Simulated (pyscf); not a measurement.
Elementary routes open to HO–Si(OH)(OH)–CH(F)–F in the gas phase (singlet surface):
A. F–CH₂–F + O=Si(OH)–OH (C–Si, H–O broken; C–H formed)
B. cyclic CH₃FO₃Si (SMILES O[Si]1(O)OC1F) + hydrogen fluoride (HF) (C–F, H–O broken; C–O, F–H formed)

Optimised with ωB97X-D3(BJ)/def2-SVP in PySCF.

### Question
Rank the routes by free-energy barrier at 298 K, lowest first, for ωB97M-D3(BJ)/def2-TZVP energies (ideal gas, 1 atm, RRHO with modes under 100 cm⁻¹ raised to 100, one conformer, R ln 2 for chiral ones without a mode under 150 cm⁻¹).

### Answer
B (249.0 kJ/mol), A (281.7 kJ/mol)

Route B is the fastest of these, ahead of the next by 32.7 kJ/mol. The most stable products are those of A (ΔG = +100.3 kJ/mol), whose barrier is 32.7 kJ/mol higher: the kinetic and the thermodynamic product differ. At 1200 K B is still the fastest. A: On the product side the descent ends in a complex (not fully relaxed), 30.5 kJ/mol under the separated species and 172.6 kJ/mol under the saddle at ωB97X-D3(BJ)/def2-TZVP. B: On the product side the descent ends in a bound adduct, 34.3 kJ/mol under the separated species and 105.6 kJ/mol under the saddle at ωB97X-D3(BJ)/def2-TZVP. Only these routes are compared; each barrier is that of the saddle found, and lower ones may exist.
